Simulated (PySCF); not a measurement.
**CF2 (SMILES F[C]F): PBE/def2-TZVPP**

What is the energy change on altering one bond length of CF2 at PBE/def2-TZVPP? 

Program for the calculation: PySCF 2.14.0.

2 further runs of the same task are left out: 2 set aside as unsound or not needed.

### Step 1. The molecule

CF2: 3 atoms, total charge 0, spin state singlet. SMILES: `F[C]F`. The shape is that of a PBE0-D4/def2-TZVP optimisation.

Bond lengths: F1–C2 1.296 Å, C2–F3 1.296 Å. Angles: F1–C2–F3 104.7°.

### Step 2. A single-point energy at PBE/def2-TZVPP

The input, input.xyz:

```xyz
3
CF2
F      0.316310     0.971410     0.281600
C      0.382340    -0.318520     0.175150
F     -0.698640    -0.652890    -0.456750
```

The input, input.py:

```python
from pyscf import gto, dft

mol = gto.Mole()
mol.atom = 'input.xyz'
mol.max_memory = 1860
mol.basis = 'def2-tzvpp'
mol.verbose = 3
mol.spin = 0
mol.build()

mf = dft.RKS(mol, xc='pbe')
mf.conv_tol = 1e-10
mf.grids.level = 5
mf.kernel()
if not mf.converged:
    mf = mf.newton().run(mf.mo_coeff, mf.mo_occ)

etot = mf.e_tot
print('Final energy', etot)
```

The run is started by

```console
OMP_NUM_THREADS=1 python input.py
```

The program printed:

```text
converged SCF energy = -237.57492686786
Final energy -237.57492686785992
```

Wall time 26 s (1 thread of Intel Xeon at 2.50GHz (Skylake/Cascade Lake), shared host); peak memory 0.45 GiB.

### Step 3. The distorted shape, same level

The input, job.py:

```python
from pyscf import gto, dft

mol = gto.M(
    atom='''
F        0.856799       1.138595       0.597549
C        0.922829      -0.151335       0.491099
F       -0.698640      -0.652890      -0.456750
''',
    max_memory=1860,
    basis='def2-tzvpp',
    verbose=3,
)

mf = dft.RKS(mol)
mf.xc = 'pbe'
mf.conv_tol = 1e-10
mf.grids.level = 5
mf.kernel()
if not mf.converged:
    mf = mf.newton().run(mf.mo_coeff, mf.mo_occ)

e_final = mf.e_tot
print(f'total energy: {e_final:.8f} hartree')
```

The run is started by

```console
OMP_NUM_THREADS=1 python job.py
```

The program printed:

```text
converged SCF energy = -237.498826641141
total energy: -237.49882664 hartree
```

It took 31 s on 1 thread of Intel Xeon at 2.50GHz (Skylake/Cascade Lake), shared host; peak memory 0.45 GiB.

### Step 4. Outcome

Level: PBE/def2-TZVPP.

| quantity | value |
| --- | --- |
| first shape: total energy | -237.57493 Eh |
| first shape: dipole moment | 0.82 D |
| first shape: HOMO energy | -7.11 eV |
| first shape: LUMO energy | -3.48 eV |
| first shape: HOMO–LUMO gap | 3.63 eV |
| distorted shape: total energy | -237.49883 Eh |
| distorted shape: dipole moment | 3.19 D |
| distorted shape: HOMO energy | -7.94 eV |
| distorted shape: LUMO energy | -5.51 eV |
| distorted shape: HOMO–LUMO gap | 2.43 eV |
| energy change with the C2–F3 bond stretched from 1.296 to 1.944 Å | 2.071 eV |

In words: One bond (distorted shape) is far stretched, which a spin-restricted single reference describes badly; a broken-symmetry solution may lie lower. With the C2–F3 bond stretched from 1.296 to 1.944 Å the energy rises by 2.07 eV (48 kcal/mol). The first shape isn't relaxed at this level, so the change isn't measured from a minimum. A restricted reference can't describe the breaking bond well at this length.
